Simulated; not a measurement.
Write a Python script for the Python package of the program (0.2.0) that makes a single point from an input written key by key of C5H7Cl, SMILES CC1(Cl)C=CC1. Use: B97M-V, def2-SVP basis, multiplicity 1.

`input.yaml`
```yaml
crystal:
  periodic: [false, false, false]
  atoms:
    - { symbol: C, position_ang: [1.562, -0.2311, 0.2049] }
    - { symbol: C, position_ang: [0.0794, -0.1253, 0.5727] }
    - { symbol: Cl, position_ang: [-0.1421, -0.2364, 2.3616] }
    - { symbol: C, position_ang: [-0.8294, -1.0284, -0.2624] }
    - { symbol: C, position_ang: [-1.4336, -0.0048, -0.8918] }
    - { symbol: C, position_ang: [-0.6579, 1.0506, -0.1357] }
    - { symbol: H, position_ang: [2.135, 0.5822, 0.6639] }
    - { symbol: H, position_ang: [1.9857, -1.181, 0.5497] }
    - { symbol: H, position_ang: [1.7183, -0.1728, -0.8785] }
    - { symbol: H, position_ang: [-0.9284, -2.1086, -0.3173] }
    - { symbol: H, position_ang: [-2.2121, 0.0591, -1.6472] }
    - { symbol: H, position_ang: [-0.0214, 1.7047, -0.7432] }
    - { symbol: H, position_ang: [-1.2555, 1.6918, 0.5234] }
basis:
  gaussian: { orbitals: def2-SVP }
hamiltonian:
  xc: { name: B97M-V }
output:
  forces: true
accuracy: medium
scf:
  lower_state_search: "off"
```

Script `c5h7cl.py`:
```python
# -*- coding: utf-8 -*-
"""Run C5H7Cl from an input written out key by key."""

import dft as az
import numpy as np


def main():
    session = az.Session.from_deck("input.yaml")
    rep = session.plan(threads=1).execute().report

    print(f"E = {rep['free_energy_ev']:.6f} eV = {rep['free_energy_ev'] / 27.211386246:.7f} Ha")
    print("converged:", rep["converged"], " doubts:", rep["published_state_doubts"] or "none")
    symbols = ["C", "C", "Cl", "C", "C", "C", "H", "H", "H", "H", "H", "H", "H"]

    forces = np.array(rep["forces_ev_ang"])
    print("largest force", round(float(np.linalg.norm(forces, axis=1).max()), 4), "eV/A, rms", round(float(np.sqrt((forces ** 2).mean())), 4))
    charges = rep["charge_distribution"]
    dipole = np.array(charges["dipole_moment_e_ang"]) * 4.803205
    print("dipole (D): {:.3f} {:.3f} {:.3f}, length {:.3f}".format(*dipole, np.linalg.norm(dipole)))
    print("atom  Mulliken   Lowdin")
    for symbol, m, l in zip(symbols, charges["mulliken_charges_e"], charges["lowdin_charges_e"]):
        print(f"{symbol:4s} {m:9.3f} {l:8.3f}")


if __name__ == "__main__":
    main()
```

Output of `python c5h7cl.py`:
```text
E = -17809.472927 eV = -654.4860584 Ha
converged: True  doubts: none
largest force 1.5372 eV/A, rms 0.335
dipole (D): 0.160 0.249 -1.981, length 2.003
atom  Mulliken   Lowdin
C        0.095    0.038
C       -0.303   -0.233
Cl      -0.167    0.166
C        0.072   -0.023
C       -0.101    0.008
C        0.209    0.026
H        0.036   -0.001
H        0.036   -0.000
H        0.025    0.006
H        0.012    0.002
H        0.019    0.004
H        0.028    0.002
H        0.038    0.004
```

These settings explore the input space; basis and method may be short of convergence. The geometry is a force-field or estimated start, not a minimum of this method, and the basis set is short of its limit. The Löwdin charges here are taken after orthogonalising the functions within each atom; they differ from plain Löwdin charges, and their signs can be unphysical. Finished in 18 s on 1 thread of Arm Neoverse V1 (shared host), peak memory 0.23 GiB.
